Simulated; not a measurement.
Input file for the program: R-CCSD(T)/aug-cc-pV(D+d)Z on CH4O (SMILES CO) with ghost functions, monomers drawn apart or pushed together. Files ending in .json are basis or fitting sets from the Basis Set Exchange.

Input:
```yaml
crystal:
  periodic: [false, false, false]
  atoms:
    - {symbol: C, position_ang: [0.33690447, -0.27052916, -0.27642208]}
    - {symbol: O, position_ang: [0.52992809, 0.78422274, 0.65793276]}
    - {symbol: H, position_ang: [-0.21442391, -1.10856820, 0.16176226]}
    - {symbol: H, position_ang: [1.32677896, -0.62096859, -0.56477889]}
    - {symbol: H, position_ang: [-0.18588020, 0.07090175, -1.17587299]}
    - {symbol: H, position_ang: [-0.33089921, 1.10811658, 0.94282948]}
basis:
  gaussian:
    orbitals: aug-cc-pV_D+d_Z.json
    ghost_atoms:
      - {symbol: C, position_ang: [1.11488961, 0.08374678, 6.62318808]}
      - {symbol: Si, position_ang: [-0.60484008, -0.56832888, 6.28091510]}
      - {symbol: H, position_ang: [1.58312261, 0.38997799, 5.68743314]}
      - {symbol: H, position_ang: [1.73467062, -0.68395937, 7.09029872]}
      - {symbol: H, position_ang: [1.08025295, 0.94375771, 7.29453989]}
      - {symbol: H, position_ang: [-1.45810117, 0.47408318, 5.65044614]}
      - {symbol: H, position_ang: [-1.27876035, -0.98142044, 7.53793432]}
      - {symbol: H, position_ang: [-0.57346141, -1.74163356, 5.37505498]}
magnetization: {spin_polarized: false}
correlation: {method: ccsd_t, electrons: outside_noble_gas}
scf: {lower_state_search: off}
```

The head of its log:

```
Functional definition: HF
[...]
these checks for a lower state are left out or cut short: stability, starts, cluster_reference, orbital_swaps, neighbouring_geometries, increment
integrals: 0.71 GiB planned
1591 factors; integrals over basis functions are off by at most 1.2e-3 eV
mean field: 0.45 GiB planned
mean field evaluation 1: about -3129.0685 eV, gradient 3.0e1 eV
mean field evaluation 2: about -3129.0686 eV, gradient 3.0e1 eV
mean field evaluation 4: about -3130.9618 eV, gradient 2.7e0 eV
mean field evaluation 8: about -3130.9831 eV, gradient 1.0e-4 eV
mean field -3130.98310915 eV, -115.0615070046 hartree, gradient 1.1e-6 eV, S^2 0.000000; 0 other end points of the search recorded, 0 dependent functions left out
2 core orbitals not correlated
reference -3130.98310915 eV, -115.0615070046 hartree; 7, 7 occupied and 182, 182 virtual orbitals, 1591 factors
```

Q: Give the final energy of this run.

A: -115.4555 hartree (reference determinant -115.0615, T1 diagnostic 0.011).
